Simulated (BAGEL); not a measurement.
# C4H6O (SMILES C/C=C/C=O): HF/6-31G(d) (density fitting with cc-pvqz-jkfit, spherical functions)

What is the vertical ionisation energy of C4H6O at HF/6-31G* (density fitting with cc-pvqz-jkfit, spherical functions)? 

The calculation is run with BAGEL 1.2.2.

### Step 1. Starting point

C4H6O: 11 atoms, total charge 0, spin state singlet. SMILES: `C/C=C/C=O`. Geometry: relaxed at PBE0-D4/def2-TZVP. This is one conformer, not always the lowest.

Bond lengths: C1–C2 1.483 Å, C2–C3 1.334 Å, C3–C4 1.461 Å, C4–O5 1.206 Å, C1–H6 1.090 Å, C1–H7 1.095 Å, C1–H8 1.095 Å, C2–H9 1.090 Å, C3–H10 1.086 Å, C4–H11 1.113 Å. Some angles: C1–C2–C3 125.9°, C2–C3–C4 120.6°, C3–C4–O5 124.8°, C1–C2–H9 116.5°, C3–C2–H9 117.6°, C2–C1–H6 111.9°, C2–C1–H7 110.5°, C2–C1–H8 110.6°, C2–C3–H10 122.2°, C4–C3–H10 117.2°.

### Step 2. A single-point energy at HF/6-31G(d) (density fitting with cc-pvqz-jkfit, spherical functions)

Input file hf.json:

```json
{ "bagel" : [

{
  "title" : "molecule",
  "basis" : "6-31gs.json",
  "df_basis" : "cc-pvqz-jkfit",
  "angstrom" : true,
  "geometry" : [
    { "atom" : "C", "xyz" : [      -0.432600,       0.400540,       1.653910 ] },
    { "atom" : "C", "xyz" : [      -0.156130,      -0.285030,       0.368750 ] },
    { "atom" : "C", "xyz" : [       0.273040,       0.298030,      -0.751310 ] },
    { "atom" : "C", "xyz" : [       0.508950,      -0.492070,      -1.956960 ] },
    { "atom" : "O", "xyz" : [       0.895640,      -0.044370,      -3.007470 ] },
    { "atom" : "H", "xyz" : [      -0.242970,       1.472560,       1.592200 ] },
    { "atom" : "H", "xyz" : [      -1.473330,       0.245560,       1.955970 ] },
    { "atom" : "H", "xyz" : [       0.185400,      -0.019180,       2.454080 ] },
    { "atom" : "H", "xyz" : [      -0.321000,      -1.362490,       0.346010 ] },
    { "atom" : "H", "xyz" : [       0.461820,       1.365990,      -0.812910 ] },
    { "atom" : "H", "xyz" : [       0.301180,      -1.579560,      -1.842250 ] }
  ]
},

{ "title" : "hf" },

{ "title" : "print", "file" : "orbitals.molden", "orbitals" : true }

]}
```

The basis set 6-31G* is read from a file made from the Basis Set Exchange's data (not shown).

The run is started by

```sh
$ BAGEL_NUM_THREADS=1 BAGEL hf.json > hf.out
```

The program printed:

```text
* using 1 threads per process

  ===============================================================
  ===============================================================

  *** Geometry ***

  { "atom" : "C", "xyz" : [     -0.817496,      0.756911,      3.125437 ] },
  { "atom" : "C", "xyz" : [     -0.295043,     -0.538629,      0.696837 ] },
  { "atom" : "C", "xyz" : [      0.515971,      0.563195,     -1.419770 ] },
  { "atom" : "C", "xyz" : [      0.961776,     -0.929878,     -3.698118 ] },
  { "atom" : "O", "xyz" : [      1.692514,     -0.083847,     -5.683295 ] },
  { "atom" : "H", "xyz" : [     -0.459147,      2.782735,      3.008822 ] },
  { "atom" : "H", "xyz" : [     -2.784190,      0.464041,      3.696248 ] },
  { "atom" : "H", "xyz" : [      0.350355,     -0.036245,      4.637539 ] },
  { "atom" : "H", "xyz" : [     -0.606602,     -2.574733,      0.653864 ] },
  { "atom" : "H", "xyz" : [      0.872713,      2.581347,     -1.536177 ] },
  { "atom" : "H", "xyz" : [      0.569148,     -2.984936,     -3.481348 ] },

  Number of auxiliary basis functions:      836

  Since a DF basis is specified, we compute 2- and 3-index integrals:
    o Being stored without compression. Storage requirement is 0.045 GB

  Number of basis functions:       82
  Number of electrons      :       38

    * METHOD: MOLECULE                             0.81

  *** RHF ***

  === Nuclear Repulsion ===
   153.8465702914

      * DIIS with orbital gradients will be used.

  === RHF iteration (6-31gs.json) ===
      0       -229.57423552          0.01986642           0.12
      1       -229.70536712          0.01458993           0.12
      2       -229.79721009          0.00246144           0.12
      3       -229.80119714          0.00070072           0.12
      4       -229.80159263          0.00022940           0.12
      5       -229.80168330          0.00009944           0.12
      6       -229.80169636          0.00005271           0.12
      7       -229.80169938          0.00001194           0.12
      8       -229.80169954          0.00000400           0.12
      9       -229.80169955          0.00000111           0.12
     10       -229.80169955          0.00000034           0.12
     11       -229.80169955          0.00000013           0.12
     12       -229.80169955          0.00000006           0.12
     13       -229.80169955          0.00000002           0.12
     14       -229.80169955          0.00000001           0.12
    * SCF iteration converged.

    * Permanent dipole moment:
           (    0.522965,     0.306770,    -1.579416) a.u.

    * METHOD: HF                                   1.99

    * METHOD: PRINT                                0.02

  ===============================================================
```

It took 3 s on 1 thread of Arm Neoverse V1, shared host; peak memory 0.17 GiB.

### Step 3. The doublet cation, same level

Input file job.json:

```json
{ "bagel" : [

{
  "title" : "molecule",
  "basis" : "6-31gs.json",
  "df_basis" : "cc-pvqz-jkfit",
  "angstrom" : true,
  "geometry" : [
    { "atom" : "C", "xyz" : [   -0.432600,    0.400540,    1.653910 ] },
    { "atom" : "C", "xyz" : [   -0.156130,   -0.285030,    0.368750 ] },
    { "atom" : "C", "xyz" : [    0.273040,    0.298030,   -0.751310 ] },
    { "atom" : "C", "xyz" : [    0.508950,   -0.492070,   -1.956960 ] },
    { "atom" : "O", "xyz" : [    0.895640,   -0.044370,   -3.007470 ] },
    { "atom" : "H", "xyz" : [   -0.242970,    1.472560,    1.592200 ] },
    { "atom" : "H", "xyz" : [   -1.473330,    0.245560,    1.955970 ] },
    { "atom" : "H", "xyz" : [    0.185400,   -0.019180,    2.454080 ] },
    { "atom" : "H", "xyz" : [   -0.321000,   -1.362490,    0.346010 ] },
    { "atom" : "H", "xyz" : [    0.461820,    1.365990,   -0.812910 ] },
    { "atom" : "H", "xyz" : [    0.301180,   -1.579560,   -1.842250 ] }
  ]
},
{
  "title" : "uhf",
  "charge" : 1,
  "nopen" : 1
},
{
  "title" : "print",
  "file" : "orbitals.molden",
  "orbitals" : true
}

]}
```

The basis set 6-31G* is read from a file made from the Basis Set Exchange's data (not shown).

The run is started by

```sh
$ BAGEL_NUM_THREADS=1 BAGEL job.json > job.out
```

The program printed:

```text
* using 1 threads per process

  ===============================================================
  ===============================================================

  *** Geometry ***

  { "atom" : "C", "xyz" : [     -0.817496,      0.756911,      3.125437 ] },
  { "atom" : "C", "xyz" : [     -0.295043,     -0.538629,      0.696837 ] },
  { "atom" : "C", "xyz" : [      0.515971,      0.563195,     -1.419770 ] },
  { "atom" : "C", "xyz" : [      0.961776,     -0.929878,     -3.698118 ] },
  { "atom" : "O", "xyz" : [      1.692514,     -0.083847,     -5.683295 ] },
  { "atom" : "H", "xyz" : [     -0.459147,      2.782735,      3.008822 ] },
  { "atom" : "H", "xyz" : [     -2.784190,      0.464041,      3.696248 ] },
  { "atom" : "H", "xyz" : [      0.350355,     -0.036245,      4.637539 ] },
  { "atom" : "H", "xyz" : [     -0.606602,     -2.574733,      0.653864 ] },
  { "atom" : "H", "xyz" : [      0.872713,      2.581347,     -1.536177 ] },
  { "atom" : "H", "xyz" : [      0.569148,     -2.984936,     -3.481348 ] },

  Number of auxiliary basis functions:      836

  Since a DF basis is specified, we compute 2- and 3-index integrals:
    o Being stored without compression. Storage requirement is 0.045 GB

  Number of basis functions:       82
  Number of electrons      :       38

    * METHOD: MOLECULE                             0.82

  *** Open-shell HF ***

  === Nuclear Repulsion ===
   153.8465702914

      * DIIS with orbital gradients will be used.

  === UHF iteration (6-31gs.json) ===
      0       -229.21297812          0.04200845           0.24
      1       -229.32070240          0.03667724           0.24
      2       -229.36760121          0.03050211           0.24
      3       -229.47052939          0.00202056           0.24
      4       -229.47324071          0.00083985           0.24
      5       -229.47438596          0.00054689           0.24
      6       -229.47586793          0.00043285           0.24
      7       -229.47717629          0.00041751           0.24
      8       -229.47944480          0.00037626           0.24
      9       -229.48167881          0.00023521           0.24
     10       -229.48169005          0.00013876           0.24
     11       -229.48153190          0.00015587           0.24
     12       -229.48174349          0.00008951           0.24
     13       -229.48178222          0.00002106           0.24
     14       -229.48178232          0.00000698           0.24
     15       -229.48178275          0.00000180           0.24
     16       -229.48178275          0.00000128           0.23
     17       -229.48178276          0.00000081           0.23
     18       -229.48178276          0.00000027           0.23
     19       -229.48178276          0.00000011           0.23
     20       -229.48178276          0.00000006           0.23
     21       -229.48178276          0.00000004           0.23
     22       -229.48178276          0.00000003           0.23
     23       -229.48178276          0.00000003           0.24
     24       -229.48178276          0.00000003           0.24
     25       -229.48178276          0.00000003           0.24
     26       -229.48178276          0.00000002           0.24
     27       -229.48178276          0.00000002           0.24
     28       -229.48178276          0.00000001           0.24
    * SCF iteration converged.

    * S^2 (UHF) is 0.9843

    * Permanent dipole moment:
           (    0.597005,     0.258989,    -1.851393) a.u.

    * METHOD: UHF                                  7.15

    * METHOD: PRINT                                0.02

  ===============================================================
```

Run time: 8.4 s. Hardware: 1 thread of Arm Neoverse V1, shared host; peak memory 0.17 GiB.

### Step 4. What came out

At HF/6-31G* (density fitting with cc-pvqz-jkfit, spherical functions):

| quantity | value |
| --- | --- |
| singlet C4H6O: total energy | -229.80170 Eh |
| singlet C4H6O: dipole moment | 4.30 D |
| singlet C4H6O: HOMO energy | -10.27 eV |
| singlet C4H6O: LUMO energy | 2.80 eV |
| singlet C4H6O: HOMO–LUMO gap | 13.07 eV |
| doublet cation: total energy | -229.48178 Eh |
| doublet cation: ⟨S²⟩ | 0.984 |
| vertical ionisation energy (to the doublet cation) | 8.705 eV |

What this shows: The vertical ionisation energy comes to 8.71 eV (201 kcal/mol). The negative HOMO energy of the first species, 10.27 eV, lies 1.57 eV above that difference. ⟨S²⟩ (doublet cation) is 0.98 where a pure doublet has 0.75: the reference is spin-contaminated.
